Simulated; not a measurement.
**Molecular dynamics of C4H6 + H3N**

The input (input.yaml):

```yaml
crystal:
  periodic: [false, false, false]
  atoms:
    - { symbol: "N", position_ang: [0.267927, -0.287045, -3.260075] }
    - { symbol: H, position_ang: [-0.510369, -0.575205, -2.668831] }
    - { symbol: H, position_ang: [-0.132631, 0.312626, -3.979924] }
    - { symbol: H, position_ang: [0.590613, -1.127083, -3.738381] }
    - { symbol: C, position_ang: [-0.456753, -0.789505, 2.888813] }
    - { symbol: C, position_ang: [-0.249087, 0.236357, 2.051508] }
    - { symbol: C, position_ang: [0.205547, 0.099078, 0.674529] }
    - { symbol: C, position_ang: [0.416603, 1.127399, -0.159809] }
    - { symbol: H, position_ang: [-0.291618, -1.819025, 2.578246] }
    - { symbol: H, position_ang: [-0.795772, -0.637163, 3.909015] }
    - { symbol: H, position_ang: [-0.424059, 1.254962, 2.399925] }
    - { symbol: H, position_ang: [0.38309, -0.918376, 0.323145] }
    - { symbol: H, position_ang: [0.248427, 2.153231, 0.164104] }
    - { symbol: H, position_ang: [0.748182, 0.969547, -1.182366] }
basis:
  gaussian: { orbitals: "6-31G*" }
hamiltonian:
  xc: b3lyp
  dispersion: d4
md:
  timestep: 0.5
  n_steps: 166
  ensemble: nvt_langevin
  temperature: 500.0
  initial_velocities: maxwell_boltzmann
  seed: 716535
  friction: 0.05
scf:
  lower_state_search: "off"
```

Launched with:

```bash
$ dft run input.yaml --threads 2 --pin off --max-ram 3072MiB --backend cpu --events-out ev --progress --plain --runs-dir out
```

It starts from a relaxed structure.

Output, in part (step lines, the closing report, with atoms numbered from 0):

```
md step     0: t =     0.00 fs  T =   464.3 K  F+E_penalty+E_count = -5783.90049177 eV  E_kin = 0.840190 eV  (14 SCF iters)
[... lines left out ...]
Total energy: -5783.21136725 eV, -212.5290977448 hartree
Atom 0 at     0.329060    -0.387544    -3.330410 Å, force     1.549504    -1.198678     0.351370 eV/Å
Atom 1 at    -0.648794    -0.221110    -3.271073 Å, force    -0.728686     0.219317    -0.415294 eV/Å
Atom 2 at     0.886623     0.424433    -3.507369 Å, force    -0.134222     0.702872    -0.102716 eV/Å
Atom 3 at     0.620568    -1.106886    -3.998977 Å, force    -0.680476     0.295659     0.252510 eV/Å
Atom 4 at    -0.539405    -0.743713     2.719415 Å, force     0.023219    -2.371062     1.840784 eV/Å
Atom 5 at    -0.515376     0.274588     1.914171 Å, force    -0.112378     2.278203    -3.488651 eV/Å
Atom 6 at    -0.004049     0.246817     0.475434 Å, force    -0.241051    -0.609061     1.912679 eV/Å
Atom 7 at     0.667278     1.318835     0.077109 Å, force    -0.431705     0.807723     1.597154 eV/Å
Atom 8 at    -0.280414    -1.742492     2.281874 Å, force    -0.112501     0.758913     0.791340 eV/Å
Atom 9 at    -0.743927    -0.666623     3.821302 Å, force    -0.022151    -0.204019    -1.225008 eV/Å
Atom 10 at    -0.842796     1.310833     2.089364 Å, force     0.241895    -0.434898     0.949127 eV/Å
Atom 11 at     0.002356    -0.679803    -0.095295 Å, force    -0.106444     0.034915    -0.063924 eV/Å
Atom 12 at     0.754927     2.190519     0.762353 Å, force    -0.089652    -0.452934    -0.666847 eV/Å
Atom 13 at     1.238832     1.314725    -0.790528 Å, force     0.844649     0.173050    -1.732524 eV/Å
Dipole moment:    -0.017319     0.072137    -0.360239 e Å
```

The steps, from the saved trajectory:

```
time (fs)  T (K)  potential energy less start (eV)
        0    464                             0.000
      2.5    396                             0.358
        5    272                             0.495
      7.5    254                             0.562
       10    287                             0.503
     12.5    470                             0.447
       15    271                             0.592
     17.5    261                             0.617
       20    316                             0.678
     22.5    426                             0.544
       25    491                             0.598
     27.5    596                             0.668
       30    573                             0.695
     32.5    461                             0.877
       35    476                             0.813
     37.5    661                             0.593
       40    654                             0.527
     42.5    459                             0.922
       45    519                             0.707
     47.5    454                             0.661
       50    496                             0.904
     52.5    411                             1.160
       55    358                             1.116
     57.5    526                             0.552
       60    485                             0.563
     62.5    538                             0.715
       65    443                             0.798
     67.5    514                             0.644
       70    466                             0.634
     72.5    493                             0.574
       75    519                             0.660
     77.5    507                             0.611
       80    454                             0.675
     82.5    471                             0.707
```

The run went to its last step. A run of 0.083 ps of so small a system gives no equilibrium averages.

The same pairs are bonded in the first frame and the last. Pairs count as bonded within 1.25 times the sum of covalent radii (0.12 Å more for H–H).

Last frame:

```xyz
14
Properties=species:S:1:pos:R:3
N 0.329 -0.388 -3.330
H -0.649 -0.221 -3.271
H 0.887 0.424 -3.507
H 0.621 -1.107 -3.999
C -0.539 -0.744 2.719
C -0.515 0.275 1.914
C -0.004 0.247 0.475
C 0.667 1.319 0.077
H -0.280 -1.742 2.282
H -0.744 -0.667 3.821
H -0.843 1.311 2.089
H 0.002 -0.680 -0.095
H 0.755 2.191 0.762
H 1.239 1.315 -0.790
```

Time of the run: 7.8 min on 2 threads of Arm Neoverse N1, with other jobs on the host, peak memory 0.16 GiB.
